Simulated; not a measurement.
Compare A (`C=CCCC=C`) with its isomer B (`CC1CC=CC1`).

Calculated with an electronic-structure code (gas phase, PBE0-D4/def2-TZVP geometries, no zero-point term in ΔE). CCSD(T)/CBS is the MP2 limit (def2-TZVPP, def2-QZVPP) plus CCSD(T) − MP2 in def2-TZVPP, frozen cores. DFT in def2-TZVPP. One conformer a species, not always the lowest.

(1) Which is lower in electronic energy at CCSD(T)/CBS, and by how much? (An estimate is asked.)

(2) Give E(B) − E(A) in kcal/mol with PBE-D4, ωB97M-V, MP2/def2-TZVPP, B2PLYP, CCSD(T)/def2-TZVPP, HF/def2-TZVPP, CCSD(T)/def2-SVP. (Best estimate.)

(3) Does the order hold for the free energy at 298.15 K (harmonic terms from PBE0-D4)? (Best estimate.)

Largest T1 diagnostic: 0.010.

## Answers

(1) Computed: B, by 19.5 kcal/mol.

(2) The calculation gave: PBE-D4 -20.6, ωB97M-V -20.4, MP2/def2-TZVPP -22.4, B2PLYP -17.7, CCSD(T)/def2-TZVPP -19.8, HF/def2-TZVPP -15.4, CCSD(T)/def2-SVP -20.9. None reverses the order clearly.

(3) Computed: Yes: G(B) − G(A) = -16.4 kcal/mol, for one conformer each.

From r2SCAN to r2SCAN0 (25 % exact exchange), in def2-TZVPP and without D4, E(B) − E(A) moves by −2.0 kcal/mol. In def2-TZVPP, CCSD(T) changes the Hartree–Fock value by −4.4 kcal/mol (the triples alone add +0.0 kcal/mol) and MP2 changes it by −7.0 kcal/mol.

Wall times of runs on species here (16 atoms): PBE0-D4/def2-TZVPP single point (2 runs), 1.6 to 2.1 s each; PBE0-D4/def2-TZVP vibrational analysis (2 runs), 90 s to 1.7 min each. They ran on one NVIDIA H100 GPU, with 2 threads of AMD EPYC 7R13. The hosts and some GPUs were shared, and the program was a development build.
